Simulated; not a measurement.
A nudged elastic band was laid between two geometries of CH$_{6}$NSi (9 atoms, charge 0, multiplicity 2).

Level of theory: UKS revPBE-D4/6-31G* in the program.

| Property | Result |
| --- | --- |
| movable images | 9 |
| climbing image | yes |
| spring | 5.0 eV/Å² |
| optimiser | quadratic models (default) |
| start path | IDPP |
| force threshold | 0.03 eV/Å |
| iteration limit | 60 |
| end points | relaxed |

First end point:

```xyz
9
Properties=species:S:1:pos:R:3
C -0.687 0.825 -0.854
Si 0.863 0.210 0.072
N 0.347 -1.045 1.212
H -1.197 -0.021 -1.348
H -0.407 1.566 -1.623
H -1.402 1.309 -0.166
H 1.787 -0.513 -0.886
H 1.088 -1.615 1.626
H -0.303 -0.762 1.951
```

Last end point:

```xyz
9
Properties=species:S:1:pos:R:3
C -0.684 0.824 -0.853
Si 0.866 0.212 0.075
N 0.345 -1.045 1.208
H -1.194 -0.025 -1.344
H -0.406 1.562 -1.625
H -1.399 1.310 -0.167
H 1.796 -0.503 -0.882
H -0.318 -0.767 1.936
H 1.082 -1.614 1.635
```

**Question.** What changes between the two ends?

**Answer.** No bond is made or broken. The dihedral C1–Si2–N3–H8 goes from 167 to -62°. The two ends are copies of one structure, up to a mirror image or an exchange of like atoms.

**Question.** Give the energies along the band, and the barrier.

**Answer.** The run converged. The highest image is number 5 of 0 to 10, 17.5 kJ/mol above the ends, which have the same energy within 2 meV. A vibrational analysis at the climbing image gives one clearly imaginary mode, 262i cm⁻¹: a first-order saddle point.

| image | path coordinate (Å) | energy (kJ/mol) | dihedral C1–Si2–N3–H8 (°) |
| --- | --- | --- | --- |
| 0 | 0.00 | 0.0 | 167 |
| 1 | 0.34 | 1.2 | 150 |
| 2 | 0.68 | 5.1 | 132 |
| 3 | 1.02 | 10.7 | 116 |
| 4 | 1.36 | 15.7 | 102 |
| 5 | 1.70 | 17.5 | 86 |
| 6 | 2.14 | 15.4 | 63 |
| 7 | 2.59 | 12.1 | 34 |
| 8 | 3.03 | 6.5 | -16 |
| 9 | 3.47 | 1.3 | -45 |
| 10 | 3.91 | 0.0 | -62 |

**Question.** What is the geometry of the highest image?

**Answer.** 
```xyz
9
Properties=species:S:1:pos:R:3
C -0.785 0.539 -1.023
Si 0.694 0.422 0.160
N 0.322 -0.657 1.508
H -1.054 -0.464 -1.407
H -0.548 1.183 -1.888
H -1.668 0.951 -0.508
H 1.923 0.024 -0.640
H 0.497 -1.657 1.366
H 0.707 -0.387 2.415
```

**Question.** What are the harmonic wavenumbers there?

**Answer.** 262i, 141, 227, 455, 495, 645, 701, 754, 804, 894, 912, 1267, 1441, 1447, 1586, 2067, 2970, 3050, 3078, 3429, 3533 cm⁻¹.

The band took 14 iterations and about 4 core-minutes.

Run time: 3.5 min on 1 thread of Intel(R) Xeon(R) 6975P-C (Granite Rapids), on a shared host, peak memory 0.23 GiB.
